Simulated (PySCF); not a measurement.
## Broadened absorption spectrum of C5H7Cl

C5H7Cl.
SMILES: `C[C@]1(Cl)C=CC1`

Method: TDDFT B3LYP/def2-SVPD, vertical, gas phase, core orbitals frozen in the response in PySCF. Isolated species at its GFN2-xTB geometry, gas phase.

Broadening: Gaussians 0.4 eV wide at half height, area fixed by f = 4.319×10⁻⁹ ∫ε dν̃. The width is an assumption, not a result. The curve ends short of the highest state used, and states not computed would add to its high-energy end.

```tsv
E (eV)	ε (L mol⁻¹ cm⁻¹)
5.65	5
5.70	14
5.75	35
5.79	68
5.84	145
5.89	282
5.94	505
5.99	829
6.04	1251
6.08	1633
6.13	2112
6.18	2512
6.23	2750
6.28	2784
6.32	2670
6.37	2412
6.42	2135
6.47	1975
6.52	2055
6.56	2345
6.61	2999
6.66	3907
6.71	4917
6.76	5829
6.81	6453
6.85	6668
6.90	6574
6.95	6177
7.00	5648
7.05	5159
```

(1) Where are the band maxima, and which computed states make them?

(2) Coming from long wavelengths, where does ε first pass 100 L mol⁻¹ cm⁻¹?

(3) On this curve, what absorbance would a 10⁻³ mol/L sample give at 193 nm over a 1 cm path?

Results:

(1) 198 nm (6.26 eV), ε about 2800, made up of S1 (95%); 181 nm (6.86 eV), ε about 6700, made up of S3 (86%) and S4 (10%) (ε in L mol⁻¹ cm⁻¹; maxima over ε = 5, shares over 10%). The states used: S1 6.25 eV (f 0.039); S2 6.43 eV (f 0.0030); S3 6.83 eV (f 0.087); S4 7.02 eV (f 0.016); S5 7.27 eV (f 0.052); S6 7.51 eV (f 0.0078); S7 7.53 eV (f 0.0007); S8 7.65 eV (f 0.012).

(2) At about 213 nm (5.81 eV), 0.44 eV below S1.

(3) 193 nm is 6.424 eV, where ε is about 2100 L mol⁻¹ cm⁻¹, so A = ε c l ≈ 2.1 (Beer–Lambert, with the gas-phase spectrum and the assumed width).

Timing: the TDDFT B3LYP/def2-SVPD run behind this (13 atoms in its input) took 22 s of wall time on one thread (processor not recorded).
